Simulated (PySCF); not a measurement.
Gas-phase reaction: 4 AlCl3.H2O = 2 AlCl2OH + 4 Cl2 + 2 AlH3 + O2

Method: PySCF energies plus ideal-gas RRHO corrections (1 bar). † marks an energy on the PBE0/def2-TZVP geometry and frequencies; other levels use their own. MP2 and CCSD(T) freeze the core. Open shells (unrestricted): O2 (multiplicity 3); the rest are closed-shell singlets. Adducts (AlCl3.H2O) have no counterpoise correction, and HF, PBE, BLYP, B3LYP and PBE0 lack dispersion. AlCl3.H2O, AlCl2OH, AlH3: computed as isolated molecules; such fragments, hydroxides, amides, oligomers or adducts are transient or little studied in the gas. MP2 isn't extrapolated to the basis-set limit. CCSD(T) isn't extrapolated to the basis-set limit.

| level | ΔH°(298 K), kJ |
|---|---|
| BLYP/def2-TZVP† | 2239 |
| CCSD(T)/def2-SVP† | 2631 |
| MP2/def2-SVP† | [?] |
| MP2/def2-TZVPP† | [?] |
| PBE/def2-SVP | 2512 |
| PBE/def2-TZVP† | [?] |
| PBE0/def2-QZVP† | 2490 |

Problem. What belongs in the gaps?

Solution. 
- MP2/def2-SVP†, ΔH°(298 K), kJ: 2746
- MP2/def2-TZVPP†, ΔH°(298 K), kJ: 2670
- PBE/def2-TZVP†, ΔH°(298 K), kJ: 2359
